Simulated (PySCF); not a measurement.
# Telling isomers of C₃H₄N₂O apart by NMR

Method: J: B3LYP/pcJ-1 (spin–dipole term left out of most H,H and C,H couplings), shieldings: GIAO PBE0/pcSseg-1, geometry from PBE0-D3(BJ)/def2-SVP, in PySCF 2.14.0 with density-fitted response routines (in vacuum, no relativistic terms, one averaged value for each set of equivalent atoms, a single conformation).

Scale: 1H (σref 31.27), 13C (σref 184.41) against TMS (reference shieldings calculated alike). Multiplet labels drop J under 1 Hz and among equivalent protons, and merge close values. Unscaled 3J(H,H) run several per cent high. Acid and N–H amide carbonyl carbons lie up to 10 ppm further downfield in solution (hydrogen bonding). Shifts are as computed. Against solution values, carbons near 30 ppm lie about +2 ppm off and those near 130 ppm about +5 ppm. Of 1211 compounds with measured shifts, 218 miss one by over three times the rms of a fit or turn the order of signals round; such compounds aren't used in these exercises. Groups on amide-type nitrogens are kept apart (slow C–N rotation). OH and NH positions are gas-phase values without hydrogen bonding to other molecules.

(1) Tabulate the signals of `Cc1ncno1`, `N#CCC(N)=O` and their relative energies.

(2) What is the quickest way to tell Cc1ncno1 from N#CCC(N)=O?

Answers

(1) 
```tsv
SMILES	carbon types	δC	δH	E rel. (kcal/mol)
Cc1ncno1	1×C 1×CH 1×CH3	180.3, 162.9, 13.6	8.14 (s, 1H), 2.62 (s, 3H)	25.3
N#CCC(N)=O	2×C 1×CH2	160.5, 122.0, 24.2	6.03 (br, 1H), 4.54 (br, 1H), 2.84 (s, 2H)	0.0
```

Energies are electronic energies at PBE0/pcSseg-1 on these geometries, without zero-point or thermal terms, each for the one conformer computed, which needn't be the lowest.

(2) Both give the same number of carbon signals, but DEPT or the intensities differ. The first has an aromatic CH between two ring heteroatoms at 162.9 ppm, the second an sp3 CH2 α to a carbonyl at 24.2 ppm. Their most deshielded carbons lie at 180.3 and 160.5 ppm. In the proton spectra the most deshielded non-exchanging signals are 8.14 (s, 1H) and 2.84 (s, 2H).

Wall-clock times with 10 atoms in the input: PBE0/pcSseg-1 NMR shielding (2 runs), 8.2 to 8.5 s each; B3LYP/pcJ-1 indirect spin-spin coupling (2 runs), 20 to 21 s each. They ran on one thread of Arm Neoverse V1 (where recorded). Each time covers all that its run computed. Some hosts were shared, so the times are rough.
